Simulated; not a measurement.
Cost and result for the atomization energy of C4H11N, SMILES `CCCNC` (16 atoms, 15 bonds).

Cartesian coordinates in Å:
```
C 1.4858 -0.7692 0.4602
C 0.3237 -1.3449 -0.3311
C -0.6496 -0.3146 -0.8952
N -1.3478 0.5077 0.0763
C -0.7580 1.7926 0.3748
H 1.1420 -0.2356 1.3492
H 2.1625 -1.5584 0.7961
H 2.0674 -0.0669 -0.1437
H -0.2381 -2.0441 0.3012
H 0.7062 -1.9431 -1.1663
H -0.1182 0.3564 -1.5793
H -1.3890 -0.8478 -1.5061
H -1.5306 -0.0148 0.9224
H -0.7567 2.4092 -0.5286
H 0.2744 1.7640 0.7559
H -1.3741 2.3097 1.1143
```

Charge 0, multiplicity 1. The geometry is a stationary point of PBE0-D4/def2-TZVP. It is a higher conformer; a search finds a lower one. Program: an electronic-structure code. All runs use 4 threads of a server CPU on a shared host. Times are those of one run each, without the atoms' runs, and a repeat can differ threefold. Electronic energies, without spin–orbit coupling; frozen cores. CCSD(T)/CBS adds CCSD(T) − MP2 in def2-TZVPP to the MP2 limit, and its time is that of the two runs behind it. T1 = 0.009. B3LYP takes the VWN-RPA correlation (the form of Gaussian; ORCA's B3LYP/G).

CCSD(T)/CBS is a level of theory with its own doubt, some kJ/mol a heavy atom from the limit and from the frozen cores, so smaller differences don't rank the functionals.

| level | functions | wall time | atomization (kJ/mol) | difference from CCSD(T)/CBS | per bond |
| --- | --- | --- | --- | --- | --- |
| PBE-D4/def2-TZVPP (with forces) | 309 | 2.2 s | 6213.1 | 115.1 | 7.7 |
| PBE0-D4/def2-TZVPP | 309 | 2.5 s | 6135.1 | 37.1 | 2.5 |
| r2SCAN-D4/def2-TZVPP (with forces) | 309 | 3.5 s | 6096.7 | -1.3 | -0.1 |
| B3LYP-D4/def2-TZVPP (with forces) | 309 | 3.8 s | 6118.9 | 20.9 | 1.4 |
| B2PLYP/def2-TZVPP | 309 | 5 s | 6046.2 | -51.8 | -3.5 |
| ωB97X-V/def2-TZVPP | 309 | 5.5 s | 6114.3 | 16.3 | 1.1 |
| ωB97M-V/def2-TZVPP (with forces) | 309 | 7.5 s | 6119.6 | 21.6 | 1.4 |
| MP2/def2-QZVPP | 615 | 69 s | 6081.6 | -16.4 | -1.1 |
| CCSD(T)/def2-TZVPP | 309 | 11 min | 5960.6 | -137.4 | -9.2 |
| CCSD(T)/CBS(def2) | – | 12 min | 6098.0 | 0.0 | 0.0 |

From PBE to PBE0 (25 % exact exchange), in def2-TZVPP and without D4, the atomization energy moves by −73.6 kJ/mol: exact exchange takes away binding that semilocal exchange gives to molecules. The D4 term adds +43.9 kJ/mol with B3LYP and +23.4 kJ/mol with PBE0; it sums over pairs of atoms, weighted by their polarisabilities, and B3LYP, whose exchange is more repulsive, gets the larger term. In def2-TZVPP, CCSD(T) changes the Hartree–Fock value by +1444.6 kJ/mol (the triples alone add +71.1 kJ/mol) and MP2 changes it by +1484.7 kJ/mol; breaking electron pairs costs correlation energy, which Hartree–Fock lacks.

Hardware for the timed runs behind this: 4 threads of Arm Neoverse V1. The machines were shared, and the program was a development build.
